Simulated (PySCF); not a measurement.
Molecule: `InChI=1S/C3H9N/c1-4(2)3/h1-3H3`.

Molfile (atoms numbered from 1):
```
C3H9N
     RDKit          3D

 13 12  0  0  0  0  0  0  0  0999 V2000
    0.2572    1.2711    0.5635 C   0  0  0  0  0  0  0  0  0  0  0  0
   -0.1271   -0.1132    0.4933 N   0  0  0  0  0  0  0  0  0  0  0  0
    0.9756   -0.9757    0.1632 C   0  0  0  0  0  0  0  0  0  0  0  0
   -1.2674   -0.3262   -0.3572 C   0  0  0  0  0  0  0  0  0  0  0  0
    0.6073    1.6840   -0.4120 H   0  0  0  0  0  0  0  0  0  0  0  0
    1.0731    1.4025    1.2915 H   0  0  0  0  0  0  0  0  0  0  0  0
   -0.5935    1.8849    0.8988 H   0  0  0  0  0  0  0  0  0  0  0  0
    1.3923   -0.7924   -0.8553 H   0  0  0  0  0  0  0  0  0  0  0  0
    0.6599   -2.0299    0.2077 H   0  0  0  0  0  0  0  0  0  0  0  0
    1.7941   -0.8400    0.8873 H   0  0  0  0  0  0  0  0  0  0  0  0
   -1.0767   -0.0701   -1.4262 H   0  0  0  0  0  0  0  0  0  0  0  0
   -1.5787   -1.3817   -0.3179 H   0  0  0  0  0  0  0  0  0  0  0  0
   -2.1161    0.2868   -0.0153 H   0  0  0  0  0  0  0  0  0  0  0  0
  1  2  1  0
  2  3  1  0
  2  4  1  0
  1  5  1  0
  1  6  1  0
  1  7  1  0
  3  8  1  0
  3  9  1  0
  3 10  1  0
  4 11  1  0
  4 12  1  0
  4 13  1  0
M  END
```

Geometry PBE0-D3(BJ)/def2-SVP throughout; GIAO in PySCF 2.14.0 with density-fitted response routines, gas phase, one conformer, non-relativistic; equivalent atoms averaged; basis pcSseg-2.

**Question.** How do the shifts δ (against TMS, NH3 at the same level) depend on the functional? (ppm; last column core-seconds on shared hosts with different chips, so compare them loosely; the GGAs took longer than the global hybrids here, which isn't the general rule, and the cause wasn't traced)

**Answer.** 
```
functional                    kind  C1/C3/C4    N2  H5/H6/H7/H8/H9/H10/H11/H12/H13  core-s
        HF            Hartree–Fock      44.1   9.2                            2.04      13
       LDA                     LDA      51.1  38.3                            2.23      32
       PBE                     GGA      50.0  37.2                            2.21      38
      BLYP                     GGA      50.5  40.8                            2.24      40
      BP86                     GGA      50.1  35.9                            2.22      38
      OPBE                     GGA      47.6  31.8                            2.16      40
       KT2                     GGA      49.0  35.8                            2.21      38
       KT3                     GGA      47.9  35.8                            2.18      37
     B97-D                     GGA      49.2  35.8                            2.23      37
     B3LYP           global hybrid      49.2  32.9                            2.19      25
      PBE0           global hybrid      48.4  27.7                            2.15      26
  mPW1PW91           global hybrid      48.3  27.2                            2.14      26
      WP04           global hybrid      48.3  31.3                            2.09      23
     B97-2           global hybrid      48.0  28.1                            2.15      22
 BHandHLYP           global hybrid      47.3  23.4                            2.12      21
 CAM-B3LYP  range-separated hybrid      48.6  28.4                            2.17      59
   wB97X-D  range-separated hybrid      48.5  24.4                            2.15      30
   LC-wPBE  range-separated hybrid      47.2  18.7                            2.11      39
```

**Question.** Which nucleus moves most, in ppm?

**Answer.** N2 (amine nitrogen): from 9.2 ppm with HF to 40.8 ppm with BLYP. The smallest spread is 0.20 ppm, at H5/H6/H7/H8/H9/H10/H11/H12/H13. Proton shifts span only some 12 ppm, so a few tenths of a ppm matter as much there as several ppm in carbon.

Hardware used for the timed runs behind this: one thread of Arm Neoverse V1 or Intel Xeon Platinum 8581C (where recorded). Some machines were shared with other jobs.
